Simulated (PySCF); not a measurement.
1,3-Cyclopentadiene, C5H6, SMILES C1=CCC=C1, point group C2v.

Force field and properties: PBE0/pcSseg-1 (PySCF, grid level 2). Vibrational terms come from second-order perturbation theory with semi-diagonal cubic constants, by steps of ±0.6 along the normal coordinates of each isotopologue. The parent has the commonest isotopes.

Equilibrium geometry in the parent's principal axes a, b, c (Å):

| atom | a | b | c |
| --- | --- | --- | --- |
| C1 | 0.73 | 0.97 | 0.00 |
| C2 | 1.17 | -0.30 | 0.00 |
| C3 | 0.00 | -1.23 | 0.00 |
| C4 | -1.17 | -0.30 | 0.00 |
| C5 | -0.73 | 0.97 | 0.00 |
| H6 | 1.35 | 1.86 | 0.00 |
| H7 | 2.21 | -0.63 | 0.00 |
| H8 | 0.00 | -1.89 | 0.88 |
| H9 | 0.00 | -1.89 | -0.88 |
| H10 | -2.21 | -0.63 | 0.00 |
| H11 | -1.35 | 1.86 | 0.00 |

Ground-state constants (MHz). Parent: 8467.5, 8236.2, 4284.8. A species with one ²H: 8140.1, 7893.5, 4157.0.

Problem. Which position carries the label?

Solution. Moments I = 505379/B are 59.6844, 61.3610, 117.9480 and 62.0852, 64.0245, 121.5717 u Å². With M = 66.0469 u and Δm = 1.0063 u, μ = MΔm/(M + Δm) = 0.9912 u. Kraitchman's equations give |a|, |b|, |c| = 0.067i, 1.901, 0.879 Å. That is H8 or the like H9, whose equilibrium values are 0.000, 1.891, 0.878 Å. An imaginary value marks an atom near a principal plane, where vibrational terms outweigh the coordinate.

Run time: the PySCF run behind this (11 atoms in its input) needed 27 min of wall time on one thread of Arm Neoverse V1, with a peak memory of 0.63 GiB. The host was shared with other jobs.
